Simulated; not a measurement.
We consider chalcopyrite CuGaSe2, described by PBEsol (PAW).

Run with plane-wave cutoff 520 eV, 8×8×8 k mesh, Fermi–Dirac smearing 0.01 eV, no spin polarisation, scalar-relativistic PAW data made under PBE.

A third-order Birch–Murnaghan fit to the energies gives V0 = 21.472 Å³/atom, B0 = 70.8 GPa, B′ = 4.9.

```json
[
 {"V (Å³/atom)": "20.615", "P (GPa)": "[?]"},
 {"V (Å³/atom)": "21.044", "P (GPa)": "[?]"},
 {"V (Å³/atom)": "21.474", "P (GPa)": "-0.01"},
 {"V (Å³/atom)": "21.903", "P (GPa)": "-1.34"},
 {"V (Å³/atom)": "22.333", "P (GPa)": "-2.52"}
]
```

**Question.** Estimate the withheld pressures from this fit; the answers are the runs' own values.

**Answer.** 
- 20.615, P (GPa): 3.19
- 21.044, P (GPa): 1.50

The formula P = (3/2) B0 (x^(7/3) − x^(5/3)) [1 + (3/4)(B′ − 4)(x^(2/3) − 1)] with x = V0/V meets the computed pressures within 0.01 GPa when these rounded values are put in.

Shape and atoms are relaxed at each volume.

The computed numbers hold no vibrational or temperature effects.

Computing time: about 40 core-minutes (a rough figure).
